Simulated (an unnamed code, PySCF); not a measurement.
This unnamed-code input computes a CCSD(T)/cc-pVDZ energy:

Unnamed-code input:
```yaml
crystal:
  periodic: [false, false, false]
  atoms:
    - {symbol: C, position_ang: [-1.09700735, 0.02218577, -0.07657521]}
    - {symbol: C, position_ang: [0.33441975, 0.08650174, -0.42881282]}
    - {symbol: N, position_ang: [1.27777891, -0.09409640, 0.42009836]}
    - {symbol: H, position_ang: [-1.59949817, -0.77086170, -0.63461098]}
    - {symbol: H, position_ang: [-1.18011220, -0.19946646, 1.00036048]}
    - {symbol: H, position_ang: [-1.58931638, 0.97687793, -0.27410985]}
basis:
  gaussian:
    orbitals: cc-pVDZ
magnetization: {spin_polarized: true, initial_magnetization: 2}
correlation: {method: ccsd_t, electrons: outside_noble_gas}
```

Task: Write the same calculation for PySCF and say what it gives.

Result: 
```python
from pyscf import gto, scf, mp, cc as ccmod

mol = gto.M(
    atom='''
    C    -1.09700735    0.02218577   -0.07657521
    C     0.33441975    0.08650174   -0.42881282
    N     1.27777891   -0.09409640    0.42009836
    H    -1.59949817   -0.77086170   -0.63461098
    H    -1.18011220   -0.19946646    1.00036048
    H    -1.58931638    0.97687793   -0.27410985
    ''',
    basis='cc-pvdz',
    charge=0,
    spin=2,
    verbose=4,
)

mf = scf.UHF(mol)
mf.conv_tol = 1e-10
mf.max_cycle = 100
mf.kernel()
mo, _, stable, _ = mf.stability(return_status=True)
if not stable:
    mf.kernel(mf.make_rdm1(mo, mf.mo_occ))
mp2 = mp.MP2(mf, frozen=3).run()
cc = ccmod.CCSD(mf, frozen=3)
cc.max_cycle = 100
cc.kernel()
et = cc.ccsd_t()
print(f'E(CCSD(T)) = {cc.e_tot + et:.9f}')
```
It gives -132.23019 Eh, and the unnamed code -132.23019 Eh, a difference of 0.00 mEh, from the treatment of integrals.
